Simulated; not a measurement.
in.yaml

```yaml
crystal:
  periodic: [false, false, false]
  atoms:
    - {symbol: F, position_ang: [0.000000, 0.000000, 0.000000]}
    - {symbol: As, position_ang: [0.000000, 0.000000, 1.847000]}
basis:
  gaussian: {orbitals: def2-SVP, fitting: {mean_field: def2-universal-jkfit}}
total_charge: -1
magnetization: {spin_polarized: false, initial_magnetization: 1}
correlation: {method: fic_mrcisd_q, electrons: outside_noble_gas, active_space: {window: {electrons: 40, orbitals: 30}}}
```

```sh
$ dft run in.yaml --threads 1 --pin off --events-out ev --progress --plain --max-ram 2393MiB
```

Question: One thing in this input was set wrong on purpose, beside settings that are merely unusual. What is the gravest fault, and what does the program do?

Answer: Impossible active window. How the run ends: stopped by an error.
```
343 factors; integrals over basis functions are off by at most 8.7e-2 eV
mean field evaluation 1: about -63489.2047 eV, gradient 2.8e1 eV
mean field evaluation 2: about -63490.3026 eV, gradient 2.1e1 eV
mean field evaluation 4: about -63490.9598 eV, gradient 6.3e-1 eV
mean field evaluation 8: about -63490.9239 eV, gradient 3.0e0 eV
mean field -63490.96148304 eV, -2333.2497987822 hartree, gradient 1.5e-6 eV, S^2 0.750000; 2 other end points of the search recorded, 0 dependent functions left out
reference -63490.96148304 eV, -2333.2497987822 hartree; 22, 21 occupied and 24, 25 virtual orbitals, 343 factors
Error: 40 electrons in 30 orbitals form no window around the highest filled level of the reference
```

Time and hardware: the calculation behind this (2 atoms in its input) lasted 0.42 s of wall time on one thread of Arm Neoverse V1. The host was shared with other jobs. The program was a development build.
